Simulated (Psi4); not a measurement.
# CF (SMILES [C]F) at 6 levels

We compute a comparison of 6 runs (UHF/STO-3G, UHF/6-311G**, UB3LYP/6-31G*, UPBE/def2-SVP, UPBE0/def2-SVP, UCCSD(T)/3-21G) of CF. 

Program for the calculation: Psi4 1.11.

### Step 1. The system as given

CF: 2 atoms, total charge 0, spin state doublet. As SMILES, `[C]F`. The coordinates come from a GFN2-xTB relaxation.

Bond lengths: C1–F2 1.274 Å.

### Step 2. Energy and gradient at UHF/STO-3G (run 1)

calc.py

```python
import psi4

psi4.set_memory(1600000000)
psi4.set_num_threads(1)
psi4.core.set_output_file('cf.out', False)

molecule = psi4.geometry("""
0 2
C      0.000000     0.000000     0.000000
F      0.000000     0.000000     1.274400
symmetry c1
no_reorient
no_com
""")

options = {'basis': 'STO-3G', 'reference': 'uhf', 'puream': True, 'e_convergence': 1e-09, 'd_convergence': 1e-08, 'scf_type': 'pk', 'maxiter': 200}
psi4.set_options(options)

energy_value, wavefunction = psi4.gradient("hf", return_wfn=True)
print('gradient / Eh bohr^-1')
print(energy_value.np.round(6))
print(f'energy = {wavefunction.energy():.10f} Eh')
for k, v in sorted(psi4.core.scalar_variables().items()):
    print(f'{k:45s} {v:18.10f}')
```

Started as:

```bash
python calc.py
```

cf.out:

```text
[...]
  Running in c1 symmetry.
[...]
  Nuclear repulsion =   22.422763163983053
[...]
  Multiplicity = 2
[...]
  Nalpha       = 8
  Nbeta        = 7
[...]
    Number of basis functions: 10
[...]
   @UHF iter   1:  -135.29268993408030   -1.08788e+00   1.16746e-02 DIIS/ADIIS
[...]
   @UHF iter  12:  -135.30435497575110   -1.13687e-13   2.95260e-09 DIIS
[...]
   @S^2 Observed:                7.533148914E-01
[...]
  @UHF Final Energy:  -135.30435497575110
   => Energetics <=
    Nuclear Repulsion Energy =             22.4227631639830527
    One-Electron Energy =                -233.0757002467774157
    Two-Electron Energy =                  75.3485821070432706
    Total Energy =                       -135.3043549757510959
  UHF NO Occupations:
  HONO-2 :    6  A 1.9994774
  HONO-1 :    7  A 1.9988644
[...]
 Multipole Moments:
 ------------------------------------------------------------------------------------
     Multipole            Electronic (a.u.)      Nuclear  (a.u.)        Total (a.u.)
 ------------------------------------------------------------------------------------
 L = 1.  Multiply by 2.5417464519 to convert [e a0] to [Debye]
 Dipole X            :         -0.0000000            0.0000000           -0.0000000
 Dipole Y            :         -0.0000000            0.0000000           -0.0000000
 Dipole Z            :        -21.4042506           21.6744028            0.2701521
 Magnitude           :                                                    0.2701521
[...]
  -Total Gradient:
     Atom            X                  Y                   Z
    ------   -----------------  -----------------  -----------------
       1       -0.000000000000    -0.000000000000     0.024571779123
       2        0.000000000000     0.000000000000    -0.024571779124
[...]
```

The script printed:

```text
gradient / Eh bohr^-1
[[-0.       -0.        0.024572]
 [ 0.        0.       -0.024572]]
energy = -135.3043549758 Eh
CURRENT ENERGY                                   -135.3043549758
CURRENT REFERENCE ENERGY                         -135.3043549758
DD SOLVATION ENERGY                                 0.0000000000
HF KINETIC ENERGY                                 134.3930148975
HF POTENTIAL ENERGY                              -269.6973698732
HF TOTAL ENERGY                                  -135.3043549758
HF VIRIAL RATIO                                     2.0067811566
NUCLEAR REPULSION ENERGY                           22.4227631640
ONE-ELECTRON ENERGY                              -233.0757002468
PCM POLARIZATION ENERGY                             0.0000000000
PE ENERGY                                           0.0000000000
SCF ITERATION ENERGY                             -135.3043549758
SCF ITERATIONS                                     12.0000000000
SCF TOTAL ENERGY                                 -135.3043549758
TWO-ELECTRON ENERGY                                75.3485821070
```

Wall time 2.1 s (1 thread of Intel Xeon Platinum 8259CL at 2.50GHz (Skylake/Cascade Lake), shared host); peak memory 0.18 GiB.

### Step 3. Energy and forces at UHF/6-311G(d,p) (run 2)

cf.xyz

```xyz
2
CF
C      0.000000     0.000000     0.000000
F      0.000000     0.000000     1.274400
```

run_ase.py

```python
import numpy as np
from ase.calculators.psi4 import Psi4
from ase.io import read

mol = read('cf.xyz')
calc = Psi4(atoms=mol, method='hf', basis='6-311G**', memory='1600MB', num_threads=1, charge=0, multiplicity=2, label='calc', reference='uhf')
calc.psi4.set_options({'puream': True, 'e_convergence': 1e-09, 'd_convergence': 1e-08, 'scf_type': 'pk', 'maxiter': 200})
mol.calc = calc

forces = mol.get_forces()
print(f'energy: {mol.get_potential_energy():.6f} eV')
print('forces / eV A^-1')
print(np.round(forces, 5))
```

Started as:

```bash
python run_ase.py
```

calc.dat:

```text
[...]
  Running in c1 symmetry.
[...]
  Nuclear repulsion =   22.422763163983053
[...]
  Multiplicity = 2
[...]
  Nalpha       = 8
  Nbeta        = 7
[...]
    Number of basis functions: 36
[...]
   @UHF iter   1:  -137.18129276402178   -6.97842e-01   6.01470e-03 ADIIS/DIIS
[...]
   @UHF iter  13:  -137.20739361060959   -1.02318e-12   6.25795e-09 DIIS
[...]
   @S^2 Observed:                7.595657120E-01
[...]
  @UHF Final Energy:  -137.20739361060959
   => Energetics <=
    Nuclear Repulsion Energy =             22.4227631639830527
    One-Electron Energy =                -233.9601958146448055
    Two-Electron Energy =                  74.3300390400521565
    Total Energy =                       -137.2073936106095857
  UHF NO Occupations:
  HONO-2 :    6  A 1.9993904
  HONO-1 :    7  A 1.9960095
[...]
 Multipole Moments:
 ------------------------------------------------------------------------------------
     Multipole            Electronic (a.u.)      Nuclear  (a.u.)        Total (a.u.)
 ------------------------------------------------------------------------------------
 L = 1.  Multiply by 2.5417464519 to convert [e a0] to [Debye]
 Dipole X            :         -0.0000000            0.0000000           -0.0000000
 Dipole Y            :         -0.0000000            0.0000000           -0.0000000
 Dipole Z            :          0.5945526           -0.4653958            0.1291567
 Magnitude           :                                                    0.1291567
[...]
  -Total Gradient:
     Atom            X                  Y                   Z
    ------   -----------------  -----------------  -----------------
       1        0.000000000000     0.000000000000    -0.016629596402
       2       -0.000000000000    -0.000000000000     0.016629596402
[...]
```

Standard output:

```text
energy: -3733.603353 eV
forces / eV A^-1
[[-0.      -0.       0.85513]
 [ 0.       0.      -0.85513]]
```

Wall time 2.4 s (1 thread of Intel Xeon Platinum 8259CL at 2.50GHz (Skylake/Cascade Lake), shared host); peak memory 0.21 GiB.

Runs 3 to 5 aren't shown in full; the table further down has their settings and results.

### Step 4. The energy at UCCSD(T)/3-21G (run 6)

job.py

```python
import psi4

psi4.set_memory(1600000000)
psi4.set_num_threads(1)
psi4.core.set_output_file('psi4.out', False)

mol = psi4.geometry("""
0 2
C      0.000000     0.000000     0.000000
F      0.000000     0.000000     1.274400
symmetry c1
""")

options = {'reference': 'uhf', 'puream': True, 'e_convergence': 1e-09, 'd_convergence': 1e-08, 'scf_type': 'pk', 'num_frozen_docc': 2, 'maxiter': 200}
psi4.set_options(options)

result, w = psi4.energy("ccsd(t)/3-21G", molecule=mol, return_wfn=True)
print(f'ccsd(t)/3-21G energy: {result:.10f} Eh')
```

Started as:

```bash
python job.py
```

psi4.out:

```text
[...]
  Running in c1 symmetry.
[...]
  Nuclear repulsion =   22.422763163983053
[...]
  Multiplicity = 2
[...]
  Nalpha       = 8
  Nbeta        = 7
[...]
    Number of basis functions: 18
[...]
   @UHF iter   1:  -136.40407519560577   -6.82496e-01   9.70595e-03 DIIS/ADIIS
[...]
   @UHF iter  13:  -136.42477614563145   -2.27374e-13   3.25574e-09 DIIS
[...]
   @S^2 Observed:                7.547359056E-01
[...]
  @UHF Final Energy:  -136.42477614563145
   => Energetics <=
    Nuclear Repulsion Energy =             22.4227631639830527
    One-Electron Energy =                -232.9289826128501772
    Two-Electron Energy =                  74.0814433032356447
    Total Energy =                       -136.4247761456314834
  UHF NO Occupations:
  HONO-2 :    6  A 1.9995958
  HONO-1 :    7  A 1.9982921
[...]
 Multipole Moments:
 ------------------------------------------------------------------------------------
     Multipole            Electronic (a.u.)      Nuclear  (a.u.)        Total (a.u.)
 ------------------------------------------------------------------------------------
 L = 1.  Multiply by 2.5417464519 to convert [e a0] to [Debye]
 Dipole X            :         -0.0000000            0.0000000           -0.0000000
 Dipole Y            :         -0.0000000            0.0000000           -0.0000000
 Dipole Z            :          0.5364499           -0.4653958            0.0710540
 Magnitude           :                                                    0.0710540
[...]
      * MP2 total energy                      = -136.596924797373958
[...]
      * CCSD total energy                     = -136.606837061369987
[...]
      * CCSD(T) total energy                     = -136.611734246000793
```

The script printed:

```text
ccsd(t)/3-21G energy: -136.6117342460 Eh
```

Wall time 2.7 s (1 thread of Intel Xeon Platinum 8259CL at 2.50GHz (Skylake/Cascade Lake), shared host); peak memory 0.18 GiB.

### Step 5. Overview of the runs

```tsv
run	level	task	frozen core orbitals	energy (Eh)	dipole moment (D)	HOMO energy (eV)	LUMO energy (eV)	wall time
1	UHF/STO-3G	gradient	0	-135.304355	0.69	-7.57	6.79	2.1 s
2	UHF/6-311G**	gradient	0	-137.207394	0.33	-10.82	2.04	2.4 s
3	UB3LYP/6-31G* (spherical functions)	energy	0	-137.774203	0.79	-5.44	-2.48	6 s
4	UPBE/def2-SVP	gradient	0	-137.527830	1.01	-4.33	-3.93	6.3 s
5	UPBE0/def2-SVP	energy	0	-137.527536	0.82	-6.16	-2.66	5.7 s
6	UCCSD(T)/3-21G	energy	2	-136.611734	–	-10.56	2.31	2.7 s
```

### Step 6. Results

```
                                                         quantity          value
                                              run 6: total energy  -136.61173 Eh
run 6: HOMO energy (Hartree–Fock orbitals) (highest over α and β)      -10.56 eV
 run 6: LUMO energy (Hartree–Fock orbitals) (lowest over α and β)        2.31 eV
               run 6: correlation energy (2 core orbitals frozen)     -187.0 mEh
                                            run 6: (T) correction      -4.90 mEh
                         run 6: ⟨S²⟩ of the reference determinant          0.755
                                             run 6: T1 diagnostic          0.029
```

What this shows: Among the runs that give it from their own density at one geometry, the dipole moment runs from 0.33 D (UHF/6-311G**) to 1.01 D (UPBE/def2-SVP). The two ends differ in method and basis. Totals of different functionals can't be ranked against each other. In run 1 the basis is minimal, so dipoles, gaps and forces are rough. All runs together took 25 s, the longest 6.3 s.
